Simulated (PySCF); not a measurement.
The calculation used core-valence-separated Tamm–Dancoff BHandHLYP/aug-pcX-1 (pcseg-1 on H, def2-SVPD on Cl) in PySCF, non-relativistic, gas phase, PBE0-D3(BJ)/def2-SVP geometry. BHandHLYP without relativity tends to put these K edges a few eV too low, so spacings mean more than positions.

Main lines of an unknown, eV (oscillator strength): C K: 285.5 (0.009), 285.9 (0.018), 286.1 (0.029), 286.3 (0.055), 286.3 (0.082). Listed: the first five lines at most of each edge with a tenth or more of its strongest line's intensity; roots within 0.03 eV on the same or equivalent atoms are summed. Only the lowest roots were sought, and the top ones are left out.

Question: Which candidate gives them?
A. 1,3-dichloropropane (`ClCCCCl`)
B. 1,1-dichloropropane (`CCC(Cl)Cl`)

Answer: B. 

- `CCC(Cl)Cl`: C K: 285.5 (0.009), 285.9 (0.018), 286.1 (0.029), 286.3 (0.055), 286.3 (0.082). First C line listed at 285.5 eV, hole on the methyl carbon.
- `ClCCCCl`: C K: 285.0 (0.138), 286.0 (0.020), 286.5 (0.031), 287.2 (0.037), 287.9 (0.053). First C line listed at 285.0 eV, hole on the sp3 C–Cl carbon.

One conformer each; other structures than these candidates weren't tested.

The values belong to the conformer `[CH3:1][CH2:2][CH:3]([Cl:4])[Cl:5]`: C1–C2–C3–Cl4 62°.

Timing: of two timed runs behind this (inputs of 11 atoms), the shorter needed 25 s of wall time and the longer 29 s, on one thread (processor not recorded).
